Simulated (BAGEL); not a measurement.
**C3H4F2 (SMILES CC(F)=CF), step by step**

Wanted: the energy (HF/def2-SVP), then the energy (NEVPT2(2,2)/def2-SVP) of C3H4F2. 

The results are computed with BAGEL 1.2.2.

1 further run of the same task is left out (set aside as unsound or not needed).

## 1. The system as given

The species is C3H4F2 (9 atoms), meant as a singlet with charge 0. As SMILES, `CC(F)=CF`. The C1–C2 distance was set to 3.399 Å, away from the relaxed value. At this shape a bond of the SMILES string is far longer than usual.

Bond lengths: C2–F3 1.339 Å, C2–C4 1.324 Å, C4–F5 1.333 Å, C1–H6 1.093 Å, C1–H7 1.093 Å, C1–H8 1.090 Å, C4–H9 1.081 Å. Angles: F3–C2–C4 119.7°, C2–C4–F5 122.3°, C2–C4–H9 123.1°, F5–C4–H9 114.6°, H6–C1–H7 107.8°, H6–C1–H8 108.7°, H7–C1–H8 108.7°.

## 2. A single-point energy at HF/def2-SVP (density fitting with svp-jkfit) (run 1)

hf.json

```json
{ "bagel": [

{
  "title": "molecule",
  "basis": "svp",
  "df_basis": "svp-jkfit",
  "geometry": [
    { "atom": "C", "xyz": [  3.03745507, -3.08240598,  3.81011684 ] },
    { "atom": "C", "xyz": [  0.22449946,  0.57069729, -0.66140414 ] },
    { "atom": "F", "xyz": [  1.84002633,  1.81810550, -2.15825621 ] },
    { "atom": "C", "xyz": [ -2.23913649,  0.83223539, -1.00741300 ] },
    { "atom": "F", "xyz": [ -3.19477099,  2.30830046, -2.81229042 ] },
    { "atom": "H", "xyz": [  4.24631287, -4.50555873,  2.92553604 ] },
    { "atom": "H", "xyz": [  4.22155746, -1.92702743,  5.04788745 ] },
    { "atom": "H", "xyz": [  1.62148328, -4.04106404,  4.95831443 ] },
    { "atom": "H", "xyz": [ -3.63583306, -0.12358809,  0.13738309 ] }
  ]
},
{ "title": "hf" },
{ "title": "print", "file": "orbitals.molden", "orbitals": true }

]}
```

Launch:

```
$ BAGEL_NUM_THREADS=1 BAGEL hf.json > hf.out
```

The program printed:

```text
* using 1 threads per process

  ===============================================================
  ===============================================================

  *** Geometry ***

  { "atom" : "C", "xyz" : [      3.037455,     -3.082406,      3.810117 ] },
  { "atom" : "C", "xyz" : [      0.224499,      0.570697,     -0.661404 ] },
  { "atom" : "F", "xyz" : [      1.840026,      1.818105,     -2.158256 ] },
  { "atom" : "C", "xyz" : [     -2.239136,      0.832235,     -1.007413 ] },
  { "atom" : "F", "xyz" : [     -3.194771,      2.308300,     -2.812290 ] },
  { "atom" : "H", "xyz" : [      4.246313,     -4.505559,      2.925536 ] },
  { "atom" : "H", "xyz" : [      4.221557,     -1.927027,      5.047887 ] },
  { "atom" : "H", "xyz" : [      1.621483,     -4.041064,      4.958314 ] },
  { "atom" : "H", "xyz" : [     -3.635833,     -0.123588,      0.137383 ] },

  Number of auxiliary basis functions:      451

  Since a DF basis is specified, we compute 2- and 3-index integrals:
    o Being stored without compression. Storage requirement is 0.029 GB

  Number of basis functions:       90
  Number of electrons      :       40

    * METHOD: MOLECULE                             0.22

  *** RHF ***

  === Nuclear Repulsion ===
   148.5516563616

      * DIIS with orbital gradients will be used.

  === RHF iteration (svp) ===
      0       -314.04735822          0.01601483           0.08
      1       -314.15630784          0.01221898           0.07
      2       -314.23427608          0.00275855           0.07
      3       -314.23911239          0.00177056           0.07
      4       -314.24124495          0.00022859           0.07
      5       -314.24132530          0.00012450           0.07
      6       -314.24133897          0.00004576           0.07
      7       -314.24134089          0.00001575           0.07
      8       -314.24134104          0.00000676           0.07
      9       -314.24134107          0.00000308           0.07
     10       -314.24134108          0.00000079           0.07
     11       -314.24134108          0.00000034           0.07
     12       -314.24134108          0.00000013           0.07
     13       -314.24134108          0.00000005           0.07
     14       -314.24134108          0.00000002           0.07
     15       -314.24134108          0.00000002           0.07
     16       -314.24134108          0.00000001           0.07
    * SCF iteration converged.

    * Permanent dipole moment:
           (   -0.700898,     1.614408,    -1.969744) a.u.

    * METHOD: HF                                   1.41

    * METHOD: PRINT                                0.02

  ===============================================================
```

It took 1.8 s on 1 thread of Arm Neoverse V1, shared host; peak memory 0.15 GiB.

## 3. A single-point energy at NEVPT2(2,2)/def2-SVP (density fitting with svp-jkfit) (run 2)

input.json

```json
{ "bagel": [

{
  "title": "molecule",
  "basis": "svp",
  "df_basis": "svp-jkfit",
  "geometry": [
    { "atom": "C", "xyz": [  3.03745507, -3.08240598,  3.81011684 ] },
    { "atom": "C", "xyz": [  0.22449946,  0.57069729, -0.66140414 ] },
    { "atom": "F", "xyz": [  1.84002633,  1.81810550, -2.15825621 ] },
    { "atom": "C", "xyz": [ -2.23913649,  0.83223539, -1.00741300 ] },
    { "atom": "F", "xyz": [ -3.19477099,  2.30830046, -2.81229042 ] },
    { "atom": "H", "xyz": [  4.24631287, -4.50555873,  2.92553604 ] },
    { "atom": "H", "xyz": [  4.22155746, -1.92702743,  5.04788745 ] },
    { "atom": "H", "xyz": [  1.62148328, -4.04106404,  4.95831443 ] },
    { "atom": "H", "xyz": [ -3.63583306, -0.12358809,  0.13738309 ] }
  ]
},
{ "title": "hf" },
{ "title": "nevpt2", "nstate": 1, "nact": 2, "nclosed": 19, "active": [20, 21], "maxiter": 200, "natocc": true, "ncore": 5 },
{ "title": "print", "file": "orbitals.molden", "orbitals": true }

]}
```

Launch:

```
$ BAGEL_NUM_THREADS=1 BAGEL input.json > input.out
```

The program printed:

```text
* using 1 threads per process

  ===============================================================
  ===============================================================

  *** Geometry ***

  { "atom" : "C", "xyz" : [      3.037455,     -3.082406,      3.810117 ] },
  { "atom" : "C", "xyz" : [      0.224499,      0.570697,     -0.661404 ] },
  { "atom" : "F", "xyz" : [      1.840026,      1.818105,     -2.158256 ] },
  { "atom" : "C", "xyz" : [     -2.239136,      0.832235,     -1.007413 ] },
  { "atom" : "F", "xyz" : [     -3.194771,      2.308300,     -2.812290 ] },
  { "atom" : "H", "xyz" : [      4.246313,     -4.505559,      2.925536 ] },
  { "atom" : "H", "xyz" : [      4.221557,     -1.927027,      5.047887 ] },
  { "atom" : "H", "xyz" : [      1.621483,     -4.041064,      4.958314 ] },
  { "atom" : "H", "xyz" : [     -3.635833,     -0.123588,      0.137383 ] },

  Number of auxiliary basis functions:      451

  Since a DF basis is specified, we compute 2- and 3-index integrals:
    o Being stored without compression. Storage requirement is 0.029 GB

  Number of basis functions:       90
  Number of electrons      :       40

    * METHOD: MOLECULE                             0.22

  *** RHF ***

  === Nuclear Repulsion ===
   148.5516563616

      * DIIS with orbital gradients will be used.

  === RHF iteration (svp) ===
      0       -314.04735822          0.01601483           0.07
      1       -314.15630784          0.01221898           0.07
      2       -314.23427608          0.00275855           0.07
      3       -314.23911239          0.00177056           0.07
      4       -314.24124495          0.00022859           0.07
      5       -314.24132530          0.00012450           0.07
      6       -314.24133897          0.00004576           0.07
      7       -314.24134089          0.00001575           0.07
      8       -314.24134104          0.00000676           0.08
      9       -314.24134107          0.00000308           0.08
     10       -314.24134108          0.00000079           0.07
     11       -314.24134108          0.00000034           0.07
     12       -314.24134108          0.00000013           0.07
     13       -314.24134108          0.00000005           0.07
     14       -314.24134108          0.00000002           0.07
     15       -314.24134108          0.00000002           0.07
     16       -314.24134108          0.00000001           0.07
    * SCF iteration converged.

    * Permanent dipole moment:
           (   -0.700898,     1.614408,    -1.969744) a.u.

    * METHOD: HF                                   1.41

    * freezing 5 orbitals
  ---------------------------
      CASSCF calculation
  ---------------------------

    ==== Active orbitals : =====
         Orbital 20
         Orbital 21
    ============================

    * nstate   :      1
    * nclosed  :     19
    * nact     :      2
    * nvirt    :     69
  === CASSCF iteration (svp) ===

    * Using the second-order algorithm

      0  0      -314.33690931     8.63e-03      0.03

      1  0      -314.36424425     9.02e-04      0.46

      2  0      -314.36451843     1.53e-04      0.45

      3  0      -314.36452743     3.15e-05      0.47

      4  0      -314.36452780     6.50e-06      0.45

      5  0      -314.36452782     1.35e-06      0.44

      6  0      -314.36452782     2.81e-07      0.45

      7  0      -314.36452782     5.84e-08      0.40

      8  0      -314.36452782     1.22e-08      0.38

      9  0      -314.36452782     2.52e-09      0.32

    * Second-order optimization converged. *

     guess   0:   closed 1.                   open ..

  === FCI iteration ===

      0  0      -314.21527647     1.04e-01      0.00
      1  0      -314.35672862     2.71e-02      0.00
      2  0 *    -314.36452782     7.77e-16      0.00

     * ci vector, state   0, <S^2> = 0.0000
       2.     0.8080003481
       .2    -0.5891820071

  === DF-NEVPT2 calculation ===

    * 3-index integral transformation done
    * assembly done

      NEVPT2 correlation energy:   -0.7299839506      0.28

          (+0)     -0.6412371207
          (+0)'    -0.0120252199
          (+1)     -0.0223060308
          (+1)'    -0.0000000000
          (+2)     -0.0001163743
          (-1)     -0.0540398517
          (-1)'     0.0000000000
          (-2)     -0.0002593532

      NEVPT2 total energy:       -315.0945117668

    * METHOD: NEVPT2                               4.44

    * METHOD: PRINT                                0.02

  ===============================================================
```

It took 6.3 s on 1 thread of Arm Neoverse V1, shared host; peak memory 0.15 GiB.

## 4. Summary of results

| quantity | value |
| --- | --- |
| run 1, HF/def2-SVP: total energy | -314.24134 Eh |
| run 1, HF/def2-SVP: dipole moment | 6.71 D |
| run 1, HF/def2-SVP: HOMO energy | -8.60 eV |
| run 1, HF/def2-SVP: LUMO energy | -1.59 eV |
| run 1, HF/def2-SVP: HOMO–LUMO gap | 7.01 eV |
| run 2, NEVPT2(2,2)/def2-SVP: total energy | -315.09451 Eh |

What this shows: One bond (run 1, HF/def2-SVP) is far stretched, which a spin-restricted single reference describes badly; a broken-symmetry solution may lie lower.
